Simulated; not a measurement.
Species: C6H12Si, net charge 0, singlet state. SMILES: C(=C)C[SiH2]CC=C
Structure (B3LYP-D3(BJ)/def2-TZVP minimum search):
```xyz
19

C     -2.9621    -0.0876    -0.9735
C     -2.4666    -0.4421     0.2075
C     -1.6187     0.4156     1.0884
Si     0.2057    -0.0898     1.0115
C      0.9026     0.2127    -0.7175
C      2.2789    -0.3470    -0.8708
C      3.4036     0.3599    -0.8967
H     -2.8083     0.9065    -1.3786
H     -3.5429    -0.7760    -1.5730
H     -2.6482    -1.4520     0.5664
H     -1.6939     1.4672     0.7978
H     -1.9423     0.3417     2.1311
H      0.3270    -1.5307     1.3498
H      0.9838     0.6934     2.0031
H      0.8976     1.2903    -0.9042
H      0.2117    -0.2462    -1.4311
H      2.3429    -1.4304    -0.9306
H      3.3953     1.4426    -0.8358
H      4.3704    -0.1185    -0.9809
```
Charge 0, spin multiplicity 1.


Wanted: enthalpy of formation at 298 K (from the atomisation energy, B3LYP-D3(BJ)/def2-TZVP harmonic zero-point and thermal terms from the program, and the atoms' enthalpies of formation in the G2/97 table, which holds older values for B and Si; no spin-orbit terms, and no core term in the frozen-core levels), in eV. Correlated levels leave the core frozen unless marked. Open shells are spin-unrestricted. No spin-orbit coupling. Non-relativistic. The coupled-cluster limit lacks core correlation, which all-electron functionals hold. CBS marks a two-point X^-3 extrapolation of the correlation energy; Hartree-Fock from the larger set. [CCSD(T)-MP2]/basis is that difference in the basis named.

```
level                     program  enthalpy of formation at 298 K (eV)
-----------------  --------------  -----------------------------------
PBE/def2-TZVPD            unnamed                                 0.02
PBE-D4/def2-TZVPD  unnamed + dftd4                                -0.43
```

**Question.** What does RI-MP2/CBS(aug-cc-pV(T+d)Z,aug-cc-pV(Q+d)Z)+[CCSD(T)-MP2]/aug-cc-pV(T+d)Z give?

**Answer.** 0.99 eV
